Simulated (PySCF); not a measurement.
**C4H6 (1-butyne): levels of theory compared**

Wanted: a comparison of 6 runs (HF/STO-3G, HF/def2-SVP, BLYP/3-21G, B3LYP/6-31G*, r2SCAN/6-311G**) of C4H6 (1-butyne). Input form: a Python script.

The calculation is run with PySCF 2.14.0.

### Step 1. The structure to begin with

The species is C4H6 (10 atoms), meant as a singlet with charge 0. As SMILES, `C#CCC`. Geometry: relaxed at PBE0-D4/def2-TZVP.

Bond lengths: C1–C2 1.201 Å, C2–C3 1.453 Å, C3–C4 1.526 Å, C1–H5 1.064 Å, C3–H6 1.095 Å, C3–H7 1.095 Å, C4–H8 1.092 Å, C4–H9 1.091 Å, C4–H10 1.091 Å. Some angles: C1–C2–C3 178.8°, C2–C3–C4 112.8°, C2–C1–H5 179.7°, C2–C3–H6 108.8°, C2–C3–H7 108.8°, C4–C3–H6 110.0°, C4–C3–H7 110.0°, C3–C4–H8 110.4°, C3–C4–H9 110.8°, C3–C4–H10 110.8°.

### Step 2. Energy and gradient at HF/STO-3G (run 1)

File run.py:

```python
# C#CCC
import pyscf.grad
from pyscf import gto

mol = gto.M(
    atom='''
C     -1.343123     3.175137    -2.610335
C     -0.110360     1.680666    -1.429521
C      1.333032    -0.150573     0.021959
C     -0.334444    -1.870564     1.628377
H     -2.425955     4.503992    -3.661307
H      2.471970    -1.286355    -1.279930
H      2.674284     0.861640     1.229664
H      0.823599    -3.213139     2.683506
H     -1.442428    -0.768344     2.973427
H     -1.646575    -2.932458     0.444161
''',
    verbose=3,
    max_memory=1860,
    spin=0,
    basis='sto-3g',
    unit='bohr',
)

hf = mol.RHF()
hf.conv_tol = 1e-10
hf.kernel()
if not hf.converged:
    hf = hf.newton().run(hf.mo_coeff, hf.mo_occ)

etot = hf.e_tot
print('E(%s) = %.9f' % ('HF', etot))
grad = hf.Gradients().kernel()
dip = hf.dip_moment()
pop, q = hf.mulliken_pop()
```

Started as:

```console
$ OMP_NUM_THREADS=1 python run.py
```

Output:

```text
converged SCF energy = -153.024710421055
E(HF) = -153.024710421
--------------- RHF gradients ---------------
         x                y                z
0 C    -0.0485261415     0.0579596115    -0.0457454270
1 C     0.0666125191    -0.0787977611     0.0621232402
2 C    -0.0310635806     0.0090902960    -0.0052653310
3 C     0.0119049054     0.0127609205    -0.0118679390
4 H     0.0000671510    -0.0002105028     0.0001721313
5 H     0.0022211146    -0.0000848700    -0.0028431651
6 H     0.0024855041     0.0025973975     0.0003059946
7 H     0.0027083408    -0.0033962661     0.0026752225
8 H    -0.0030003027     0.0022411177     0.0027930302
9 H    -0.0034095102    -0.0021599433    -0.0023477568
----------------------------------------------
Dipole moment(X, Y, Z, Debye):  0.20918, -0.37106,  0.30062
 ** Mulliken pop  **
pop of  0 C 1s            1.99418
pop of  0 C 2s            1.09801
pop of  0 C 2px           1.01067
pop of  0 C 2py           1.01488
pop of  0 C 2pz           1.01874
pop of  1 C 1s            1.99422
pop of  1 C 2s            1.08729
pop of  1 C 2px           0.98705
pop of  1 C 2py           0.98408
pop of  1 C 2pz           0.98512
pop of  2 C 1s            1.99178
pop of  2 C 2s            1.16252
pop of  2 C 2px           0.98617
pop of  2 C 2py           0.97518
pop of  2 C 2pz           0.99246
pop of  3 C 1s            1.99203
pop of  3 C 2s            1.18274
pop of  3 C 2px           0.99806
pop of  3 C 2py           0.99431
pop of  3 C 2pz           0.99921
pop of  4 H 1s            0.89996
pop of  5 H 1s            0.92253
pop of  6 H 1s            0.92253
pop of  7 H 1s            0.93727
pop of  8 H 1s            0.93449
pop of  9 H 1s            0.93449
 ** Mulliken atomic charges  **
charge of    0C =     -0.13648
charge of    1C =     -0.03776
charge of    2C =     -0.10812
charge of    3C =     -0.16636
charge of    4H =      0.10004
charge of    5H =      0.07747
charge of    6H =      0.07747
charge of    7H =      0.06273
charge of    8H =      0.06551
charge of    9H =      0.06551
```

Wall time 3 s (1 thread of Intel Xeon at 2.50GHz (Skylake/Cascade Lake), shared host); peak memory 0.12 GiB.

### Step 3. Energy and forces at HF/def2-SVP (run 2)

File run.py:

```python
import pyscf.grad
from pyscf import gto, scf

mol = gto.Mole()
mol.atom = '''
C       -0.710750       1.680210      -1.381330
C       -0.058400       0.889370      -0.756470
C        0.705410      -0.079680       0.011620
C       -0.176980      -0.989860       0.861700
H       -1.283760       2.383410      -1.937480
H        1.308110      -0.680710      -0.677310
H        1.415170       0.455960       0.650710
H        0.435830      -1.700320       1.420050
H       -0.763300      -0.406590       1.573470
H       -0.871330      -1.551790       0.235040
'''
mol.basis = 'def2-svp'
mol.max_memory = 1860
mol.verbose = 4
mol.build()

mf = scf.RHF(mol)
mf.conv_tol = 1e-10
mf.kernel()
if not mf.converged:
    mf = mf.newton().run(mf.mo_coeff, mf.mo_occ)

e_final = mf.e_tot
print('Final energy', e_final)
grad = mf.Gradients().kernel()
mf.analyze()
```

Started as:

```console
$ OMP_NUM_THREADS=1 python run.py
```

Output:

```text
PySCF version 2.14.0

[... 85 lines left out ...]
Two-electron Energy =                  153.587827435697875
[... 9 lines left out ...]
MO #6   energy= -0.982564317576654 occ= 2
[... 7 lines left out ...]
MO #14  energy= -0.384623245857515 occ= 2
[... 7 lines left out ...]
MO #22  energy= 0.268398610671722  occ= 0
[... 7 lines left out ...]
MO #30  energy= 0.650622816816301  occ= 0
[... 7 lines left out ...]
MO #38  energy= 0.905426263389407  occ= 0
[... 7 lines left out ...]
MO #46  energy= 1.20632788098965   occ= 0
[... 7 lines left out ...]
MO #54  energy= 1.80918424682127   occ= 0
[... 7 lines left out ...]
MO #62  energy= 2.09579394910394   occ= 0
[... 7 lines left out ...]
MO #70  energy= 2.39906601444429   occ= 0
[... 7 lines left out ...]
MO #78  energy= 3.01853396543105   occ= 0
[... 7 lines left out ...]
MO #86  energy= 4.24409229207181   occ= 0
[... 60 lines left out ...]
pop of  4 H 2px           0.00075
pop of  4 H 2py           0.00108
pop of  4 H 2pz           0.00072
pop of  5 H 1s            0.89102
pop of  5 H 2s            0.00884
pop of  5 H 2px           0.00064
pop of  5 H 2py           0.00055
pop of  5 H 2pz           0.00069
pop of  6 H 1s            0.89103
pop of  6 H 2s            0.00884
pop of  6 H 2px           0.00085
pop of  6 H 2py           0.00043
pop of  6 H 2pz           0.00060
pop of  7 H 1s            0.91087
pop of  7 H 2s            0.00776
pop of  7 H 2px           0.00044
pop of  7 H 2py           0.00084
pop of  7 H 2pz           0.00054
pop of  8 H 1s            0.90567
pop of  8 H 2s            0.00813
pop of  8 H 2px           0.00060
pop of  8 H 2py           0.00044
pop of  8 H 2pz           0.00077
pop of  9 H 1s            0.90567
pop of  9 H 2s            0.00813
pop of  9 H 2px           0.00080
pop of  9 H 2py           0.00049
pop of  9 H 2pz           0.00050
 ** Mulliken atomic charges  **
charge of    0C =     -0.21477
charge of    1C =     -0.02911
charge of    2C =     -0.12739
charge of    3C =     -0.22218
charge of    4H =      0.14860
charge of    5H =      0.09825
charge of    6H =      0.09825
charge of    7H =      0.07954
charge of    8H =      0.08439
charge of    9H =      0.08440
Dipole moment(X, Y, Z, Debye):  0.27943, -0.49750,  0.40303
```

It took 11 s on 1 thread of Intel Xeon at 2.50GHz (Skylake/Cascade Lake), shared host; peak memory 0.17 GiB.

Runs 3 to 4 aren't shown in full; the table further down has their settings and results.

### Step 4. Energy and forces at B3LYP/6-31G(d) (Cartesian functions) (run 5)

File input.py:

```python
# C#CCC
import pyscf.grad
from pyscf import gto, dft

mol = gto.Mole()
mol.atom = '''
C   -0.710750   1.680210  -1.381330
C   -0.058400   0.889370  -0.756470
C    0.705410  -0.079680   0.011620
C   -0.176980  -0.989860   0.861700
H   -1.283760   2.383410  -1.937480
H    1.308110  -0.680710  -0.677310
H    1.415170   0.455960   0.650710
H    0.435830  -1.700320   1.420050
H   -0.763300  -0.406590   1.573470
H   -0.871330  -1.551790   0.235040
'''
mol.basis = '6-31g*'
mol.charge = 0
mol.verbose = 4
mol.cart = True
mol.max_memory = 1860
mol.build()

mf = dft.RKS(mol)
mf.xc = 'b3lyp'
mf.conv_tol = 1e-10
mf.grids.level = 5
mf.kernel()
if not mf.converged:
    mf = mf.newton().run(mf.mo_coeff, mf.mo_occ)

e_tot = mf.e_tot
print('E = %.10f Eh' % e_tot)
grad = mf.Gradients().kernel()
dip = mf.dip_moment()
pop, q = mf.mulliken_pop()
```

Started as:

```console
$ OMP_NUM_THREADS=1 python input.py
```

Output:

```text
PySCF version 2.14.0

[... 79 lines left out ...]
converged SCF energy = -155.966521232622
[... 13 lines left out ...]
Dipole moment(X, Y, Z, Debye):  0.28032, -0.47201,  0.38121
[... 44 lines left out ...]
pop of  2  C 3dyz         0.01204
pop of  2  C 3dzz        -0.00215
pop of  3  C 1s           1.99184
pop of  3  C 2s           0.67903
pop of  3  C 3s           0.63142
pop of  3  C 2px          0.71012
pop of  3  C 2py          0.70824
pop of  3  C 2pz          0.71082
pop of  3  C 3px          0.32140
pop of  3  C 3py          0.32478
pop of  3  C 3pz          0.33142
pop of  3  C 3dxx        -0.00135
pop of  3  C 3dxy         0.01065
pop of  3  C 3dxz         0.01077
pop of  3  C 3dyy        -0.00134
pop of  3  C 3dyz         0.01030
pop of  3  C 3dzz        -0.00096
pop of  4  H 1s           0.51208
pop of  4  H 2s           0.30629
pop of  5  H 1s           0.52680
pop of  5  H 2s           0.30258
pop of  6  H 1s           0.52681
pop of  6  H 2s           0.30259
pop of  7  H 1s           0.52826
pop of  7  H 2s           0.32419
pop of  8  H 1s           0.52689
pop of  8  H 2s           0.31327
pop of  9  H 1s           0.52689
pop of  9  H 2s           0.31327
 ** Mulliken atomic charges  **
charge of    0C =     -0.49889
charge of    1C =      0.34068
charge of    2C =     -0.39471
charge of    3C =     -0.43714
charge of    4H =      0.18163
charge of    5H =      0.17061
charge of    6H =      0.17060
charge of    7H =      0.14755
charge of    8H =      0.15984
charge of    9H =      0.15984
```

Wall time 35 s (1 thread of Intel Xeon at 2.50GHz (Skylake/Cascade Lake), shared host); peak memory 0.73 GiB.

### Step 5. Energy and gradient at r2SCAN/6-311G(d,p) (run 6)

File calc.py:

```python
import pyscf.grad
from pyscf import gto, dft

molecule = gto.Mole()
molecule.atom = [
    ('C', (-0.710750, 1.680210, -1.381330)),
    ('C', (-0.058400, 0.889370, -0.756470)),
    ('C', (0.705410, -0.079680, 0.011620)),
    ('C', (-0.176980, -0.989860, 0.861700)),
    ('H', (-1.283760, 2.383410, -1.937480)),
    ('H', (1.308110, -0.680710, -0.677310)),
    ('H', (1.415170, 0.455960, 0.650710)),
    ('H', (0.435830, -1.700320, 1.420050)),
    ('H', (-0.763300, -0.406590, 1.573470)),
    ('H', (-0.871330, -1.551790, 0.235040)),
]
molecule.basis = '6-311g**'
molecule.spin = 0
molecule.max_memory = 1860
molecule.verbose = 3
molecule.build()

mf = dft.RKS(molecule)
mf.xc = 'r2scan'
mf.grids.level = 5
mf.conv_tol = 1e-10
mf.kernel()
if not mf.converged:
    mf = mf.newton().run(mf.mo_coeff, mf.mo_occ)

energy = mf.e_tot
print('E(%s) = %.9f' % ('R2SCAN', energy))
grad = mf.Gradients().kernel()
mf.analyze()
```

Started as:

```console
$ OMP_NUM_THREADS=1 python calc.py
```

Output:

```text
converged SCF energy = -155.902951780272
[... 18 lines left out ...]
MO #9   energy= -0.439269850496061 occ= 2
[... 8 lines left out ...]
MO #18  energy= 0.0647449099922177 occ= 0
[... 8 lines left out ...]
MO #27  energy= 0.301568233827794  occ= 0
[... 8 lines left out ...]
MO #36  energy= 0.582497667903403  occ= 0
[... 8 lines left out ...]
MO #45  energy= 0.842006232202035  occ= 0
[... 8 lines left out ...]
MO #54  energy= 1.24931778174975   occ= 0
[... 8 lines left out ...]
MO #63  energy= 1.61696982222971   occ= 0
[... 8 lines left out ...]
MO #72  energy= 2.03933444111713   occ= 0
[... 8 lines left out ...]
MO #81  energy= 2.49567252638458   occ= 0
[... 8 lines left out ...]
MO #90  energy= 2.76123121879557   occ= 0
[... 8 lines left out ...]
MO #99  energy= 3.56706378023312   occ= 0
[... 8 lines left out ...]
MO #108 energy= 25.167229841756    occ= 0
[... 11 lines left out ...]
Dipole moment(X, Y, Z, Debye):  0.35204, -0.57952,  0.46739
```

Wall time 1.8 min (1 thread of Intel Xeon at 2.50GHz (Skylake/Cascade Lake), shared host); peak memory 1.1 GiB.

### Step 6. All runs side by side

| run | level | integration grid | Cartesian functions | energy (Eh) | dipole moment (D) | HOMO energy (eV) | LUMO energy (eV) | wall time |
| --- | --- | --- | --- | --- | --- | --- | --- | --- |
| 1 | HF/STO-3G | – | no | -153.024710 | 0.52 | -8.74 | 10.80 | 3 s |
| 2 | HF/def2-SVP | – | no | -154.788004 | 0.70 | -10.43 | 4.63 | 11 s |
| 3 | BLYP/3-21G | 5 | no | -155.028867 | 0.71 | -5.96 | 1.10 | 23 s |
| 4 | B3LYP/6-31G* (spherical functions) | 5 | no | -155.963254 | 0.67 | -7.03 | 1.62 | 37 s |
| 5 | B3LYP/6-31G* (Cartesian functions) | 5 | yes | -155.966521 | 0.67 | -7.03 | 1.62 | 35 s |
| 6 | r2SCAN/6-311G** | 5 | no | -155.902952 | 0.82 | -6.60 | 0.61 | 1.8 min |

### Step 7. What came out

| quantity | value |
| --- | --- |
| run 6: total energy | -155.90295 Eh |
| run 6: dipole moment | 0.82 D |
| run 6: HOMO energy | -6.60 eV |
| run 6: LUMO energy | 0.61 eV |
| run 6: HOMO–LUMO gap | 7.20 eV |
| run 6: largest force on an atom | 0.605 eV/Å |

The dipole moment (its size) runs from 0.52 D (HF/STO-3G) to 0.82 D (r2SCAN/6-311G**). The two ends differ in method and basis. The HOMO–LUMO gap runs from 7.06 eV (BLYP/3-21G) to 19.55 eV (HF/STO-3G). Totals of different functionals can't be ranked against each other. In run 1 the basis is minimal, so the values are rough. All runs together took 3.6 min, the longest 1.8 min.
